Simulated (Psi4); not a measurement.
# MgNH2Cl (SMILES [NH2][Mg][Cl]) at PBE0/6-311+G(d,p) (sweep point 8), part 2 of 2

Psi4 1.11.

**3. The doublet cation at the same level**

The input, clh2mgn.inp:

```
memory 1600 MB

molecule molecule1 {
  1 2
  N     -1.16728383     1.02914485    -0.84017224
  Mg     1.18013396    -1.06164814     0.78990552
  Cl     3.91607945    -3.49750511     2.68964719
  H     -1.48853727     2.87068296    -0.46884105
  H     -2.34609498     0.52024160    -2.24877409
  units bohr
  symmetry c1
}

set basis 6-311+G**
set reference uks
set puream true
set scf_type pk
set dft_radial_points 250
set dft_spherical_points 1202
set maxiter 150

E, wfn = energy('pbe0', return_wfn=True)
```

Launch:

```sh
psi4 -n 1 clh2mgn.inp clh2mgn.out
```

clh2mgn.out:

```text
Psi4 1.11 release

   => Loading Basis Set <=

    Name: 6-311+G**
    Role: ORBITAL
    Keyword: BASIS

         ---------------------------------------------------------
                                   SCF
                              UKS Reference
                        1 Threads,   1525 MiB Core
         ---------------------------------------------------------

  ==> Geometry <==

    Molecular point group: c1
    Full point group: C1

    Geometry (in Bohr), charge = 1, multiplicity = 2:

       Center              X                  Y                   Z               Mass
    ------------   -----------------  -----------------  -----------------  -----------------
         N           -3.101805664674     2.762294477048    -2.153930790887    14.003074004430
         MG          -0.754387874674     0.671501487048    -0.523853030887    23.985041697000
         CL           1.981557615326    -1.764355482952     1.375888639113    34.968852682000
         H           -3.423059104674     4.603832587048    -1.782599600887     1.007825032230
         H           -4.280616814674     2.253391227048    -3.562532640887     1.007825032230

  Running in c1 symmetry.

  Rotational constants: A =     12.67104  B =      0.08385  C =      0.08330 [cm^-1]
  Rotational constants: A = 379868.27442  B =   2513.75438  C =   2497.22916 [MHz]
  Nuclear repulsion =  105.039113356277397

  Charge       = 1
  Multiplicity = 2
  Electrons    = 37
  Nalpha       = 19
  Nbeta        = 18

  ==> Algorithm <==

  SCF Algorithm Type is PK.
  DIIS enabled.
  MOM disabled.
  Fractional occupation disabled.
  Guess Type is SAD.
  Energy threshold   = 1.00e-06
  Density threshold  = 1.00e-06
  Integral threshold = 1.00e-12

  ==> Primary Basis <==

  Basis Set: 6-311+G**
    Blend: 6-311+G**
    Number of shells: 46
    Number of basis functions: 94
    Number of Cartesian functions: 97
    Spherical Harmonics?: true
    Max angular momentum: 2

  ==> DFT Potential <==

   => LibXC <=

    Version 7.1.2

   => Composite Functional: PBE0 <=

    PBE0 Hyb-GGA Exchange-Correlation Functional

    Deriv               =              1
    GGA                 =           TRUE
    Meta                =          FALSE

    Exchange Hybrid     =           TRUE
    MP2 Hybrid          =          FALSE

   => Exchange Functionals <=

    0.7500   Perdew, Burke & Ernzerhof

   => Exact (HF) Exchange <=

    0.2500               HF

   => Correlation Functionals <=

    1.0000   Perdew, Burke & Ernzerhof

   => LibXC Density Thresholds  <==

    XC_HYB_GGA_XC_PBEH:  1.00E-15

   => Molecular Quadrature <=

    Radial Scheme          =       TREUTLER
    Pruning Scheme         =           NONE
    Nuclear Scheme         =       TREUTLER

    Blocking Scheme        =         OCTREE
    BS radius alpha        =              1
    Pruning alpha          =              1
    Radial Points          =            250
    Spherical Points       =           1202
    Total Points           =        1441951
    Total Blocks           =           9694
    Max Points             =            256
    Max Functions          =             84
    Weights Tolerance      =       1.00E-15

  ==> Integral Setup <==

  Using in-core PK algorithm.
   Calculation information:
      Number of atoms:                   5
      Number of AO shells:              46
      Number of primitives:             82
      Number of atomic orbitals:        97
      Number of basis functions:        94

      Integral cutoff                 1.00e-12
      Number of threads:                 1

  Performing in-core PK
  Using 19940690 doubles for integral storage.
  We computed 457222 shell quartets total.
  Whereas there are 584821 unique shell quartets.

  ==> DiskJK: Disk-Based J/K Matrices <==

    J tasked:                  Yes
    K tasked:                  Yes
    wK tasked:                  No
    Memory [MiB]:              595
    Schwarz Cutoff:          1E-12

  Cached 20.0% of DFT collocation blocks in 0.540 [GiB].

  Minimum eigenvalue in the overlap matrix is 1.1511148104E-03.
  Reciprocal condition number of the overlap matrix is 1.7042569388E-04.
    Using symmetric orthogonalization.

  ==> Pre-Iterations <==

  SCF Guess: Superposition of Atomic Densities via on-the-fly atomic UHF (no occupation information).

   -------------------------
    Irrep   Nso     Nmo
   -------------------------
     A         94      94
   -------------------------
    Total      94      94
   -------------------------

  ==> Iterations <==

                        Total Energy        Delta E     RMS |[F,P]|

   @UKS iter SAD:  -715.25828220527796   -7.15258e+02   0.00000e+00
   @UKS iter   1:  -715.20187606446257    5.64061e-02   1.08031e-02 DIIS/ADIIS
   @UKS iter   2:  -712.78712177003865    2.41475e+00   1.90112e-02 DIIS/ADIIS
   @UKS iter   3:  -715.55544253454718   -2.76832e+00   3.31125e-03 DIIS/ADIIS
   @UKS iter   4:  -715.55172629693743    3.71624e-03   5.10677e-03 DIIS/ADIIS
   @UKS iter   5:  -715.63954365372661   -8.78174e-02   3.17931e-03 DIIS/ADIIS
   @UKS iter   6:  -715.66989440012924   -3.03507e-02   2.21053e-03 DIIS/ADIIS
   @UKS iter   7:  -715.69779239072659   -2.78980e-02   5.94761e-04 DIIS/ADIIS
   @UKS iter   8:  -715.70005002421874   -2.25763e-03   1.13999e-04 DIIS/ADIIS
   @UKS iter   9:  -715.70017296084973   -1.22937e-04   6.35178e-05 DIIS
   @UKS iter  10:  -715.70019516618140   -2.22053e-05   2.84341e-05 DIIS
   @UKS iter  11:  -715.70020062955484   -5.46337e-06   8.03922e-06 DIIS
   @UKS iter  12:  -715.70020125377960   -6.24225e-07   3.65248e-06 DIIS
   @UKS iter  13:  -715.70020135577181   -1.01992e-07   9.54725e-07 DIIS
  Energy and wave function converged.

  ==> Post-Iterations <==

   Electrons on quadrature grid:
      Nalpha   =   18.9999999792 ; deviation = -2.082e-08
      Nbeta    =   17.9999999795 ; deviation = -2.049e-08
      Ntotal   =   36.9999999587 ; deviation = -4.131e-08

   @Spin Contamination Metric:   4.653899044E-03
   @S^2 Expected:                7.500000000E-01
   @S^2 Observed:                7.546538990E-01
   @S   Expected:                5.000000000E-01
   @S   Observed:                5.000000000E-01

    Orbital Energies [Eh]
    ---------------------

    Alpha Occupied:

       1A   -101.853584     2A    -47.174635     3A    -14.714842
       4A     -9.662625     5A     -7.395250     6A     -7.392994
       7A     -7.391424     8A     -3.408047     9A     -2.133694
      10A     -2.133458    11A     -2.129473    12A     -1.197065
      13A     -0.959009    14A     -0.805697    15A     -0.719971
      16A     -0.655244    17A     -0.521744    18A     -0.479373
      19A     -0.475999

    Alpha Virtual:

      20A     -0.248281    21A     -0.187331    22A     -0.175879
      23A     -0.158896    24A     -0.117154    25A     -0.084342
      26A     -0.082008    27A     -0.058379    28A     -0.056982
      29A     -0.055508    30A     -0.044075    31A     -0.021730
      32A     -0.017715    33A      0.004751    34A      0.012842
      35A      0.022640    36A      0.028090    37A      0.031718
      38A      0.033864    39A      0.069824    40A      0.084651
      41A      0.096621    42A      0.111896    43A      0.130147
      44A      0.159299    45A      0.214079    46A      0.291362
      47A      0.337938    48A      0.342627    49A      0.374698
      50A      0.379344    51A      0.417026    52A      0.436743
      53A      0.449491    54A      0.506907    55A      0.540548
      56A      0.552337    57A      0.614711    58A      0.753020
      59A      0.753569    60A      0.828680    61A      0.840958
      62A      0.880517    63A      0.912736    64A      0.913193
      65A      1.150876    66A      1.245998    67A      1.399862
      68A      1.485146    69A      1.672434    70A      1.752503
      71A      1.984960    72A      2.061113    73A      2.156239
      74A      2.158758    75A      2.176062    76A      2.287835
      77A      2.374939    78A      2.413148    79A      2.620883
      80A      2.776391    81A      3.309308    82A      3.502050
      83A      3.963397    84A      4.404922    85A      5.579853
      86A      5.592762    87A      5.909170    88A      9.653853
      89A     25.759961    90A     25.765368    91A     26.282859
      92A     35.354862    93A    103.198532    94A    215.850518

    Beta Occupied:

       1A   -101.853100     2A    -47.174769     3A    -14.694789
       4A     -9.662157     5A     -7.394980     6A     -7.391364
       7A     -7.391137     8A     -3.408269     9A     -2.133845
      10A     -2.133580    11A     -2.129803    12A     -1.138770
      13A     -0.955430    14A     -0.790168    15A     -0.698057
      16A     -0.520562    17A     -0.474866    18A     -0.470732

    Beta Virtual:

      19A     -0.425632    20A     -0.243080    21A     -0.187171
      22A     -0.164444    23A     -0.154026    24A     -0.113910
      25A     -0.083225    26A     -0.078127    27A     -0.056954
      28A     -0.054405    29A     -0.054323    30A     -0.030216
      31A     -0.017000    32A     -0.011483    33A      0.004948
      34A      0.014241    35A      0.023723    36A      0.028536
      37A      0.031801    38A      0.038912    39A      0.075337
      40A      0.085443    41A      0.097850    42A      0.112487
      43A      0.140462    44A      0.164361    45A      0.215546
      46A      0.292593    47A      0.340496    48A      0.355480
      49A      0.377454    50A      0.379810    51A      0.426017
      52A      0.437609    53A      0.449579    54A      0.510284
      55A      0.562643    56A      0.607686    57A      0.624130
      58A      0.757247    59A      0.757782    60A      0.834708
      61A      0.849313    62A      0.881543    63A      0.936946
      64A      0.941404    65A      1.152722    66A      1.270620
      67A      1.398864    68A      1.498053    69A      1.675296
      70A      1.806178    71A      2.043652    72A      2.121388
      73A      2.159486    74A      2.159890    75A      2.183536
      76A      2.289670    77A      2.375507    78A      2.421036
      79A      2.652291    80A      2.786930    81A      3.313553
      82A      3.599194    83A      3.983695    84A      4.425529
      85A      5.579895    86A      5.592669    87A      5.909463
      88A      9.654738    89A     25.761733    90A     25.765700
      91A     26.283191    92A     35.373943    93A    103.198414
      94A    215.850940

    Final Occupation by Irrep:
              A
    DOCC [    18 ]
    SOCC [     1 ]
    NA   [    19 ]
    NB   [    18 ]

  @UKS Final Energy:  -715.70020135577181

   => Energetics <=

    Nuclear Repulsion Energy =            105.0391133562773973
    One-Electron Energy =               -1192.0573818366019623
    Two-Electron Energy =                 410.5439589592992888
    DFT Exchange-Correlation Energy =     -39.2258918347464771
    Empirical Dispersion Energy =           0.0000000000000000
    VV10 Nonlocal Energy =                  0.0000000000000000
    Total Energy =                       -715.7002013557718101

  UHF NO Occupations:
  HONO-2 :   17  A 1.9991196
  HONO-1 :   18  A 1.9989940
  HONO-0 :   19  A 1.0000000
  LUNO+0 :   20  A 0.0010060
  LUNO+1 :   21  A 0.0008804
  LUNO+2 :   22  A 0.0002472
  LUNO+3 :   23  A 0.0001876

Computation Completed

Properties will be evaluated at   0.000000,   0.000000,   0.000000 [a0]

Properties computed using the SCF density matrix

 Multipole Moments:

 ------------------------------------------------------------------------------------
     Multipole            Electronic (a.u.)      Nuclear  (a.u.)        Total (a.u.)
 ------------------------------------------------------------------------------------

 L = 1.  Multiply by 2.5417464519 to convert [e a0] to [Debye]
 Dipole X            :          1.8366561           -4.7824906           -2.9458345
 Dipole Y            :         -1.6353527            4.2572598            2.6219070
 Dipole Z            :          1.2745311           -3.3187773           -2.0442462
 Magnitude           :                                                    4.4419905

 ------------------------------------------------------------------------------------

	total time  =         61 seconds =       1.02 minutes

    Psi4 run time: 0:01:00.66
```

Wall time 62 s (1 thread of AMD EPYC 9R14 (Zen 4), shared host); peak memory 1.1 GiB.

**4. What came out**

What follows sums up all 2 parts.

Level: PBE0/6-311+G** (sweep point 8).

| quantity | value |
| --- | --- |
| singlet MgNH2Cl: total energy | -716.03701 Eh |
| singlet MgNH2Cl: dipole moment | 2.32 D |
| singlet MgNH2Cl: HOMO energy | -6.71 eV |
| singlet MgNH2Cl: LUMO energy | -1.36 eV |
| singlet MgNH2Cl: HOMO–LUMO gap | 5.35 eV |
| doublet cation: total energy | -715.70020 Eh |
| doublet cation: HOMO energy (highest over α and β) | -12.81 eV |
| doublet cation: LUMO energy (lowest over α and β) | -11.58 eV |
| doublet cation: ⟨S²⟩ | 0.755 |
| vertical ionisation energy (to the doublet cation) | 9.165 eV |

In words: The vertical ionisation energy comes to 9.16 eV (211 kcal/mol). The negative HOMO energy of the first species, 6.71 eV, lies 2.46 eV below that difference.
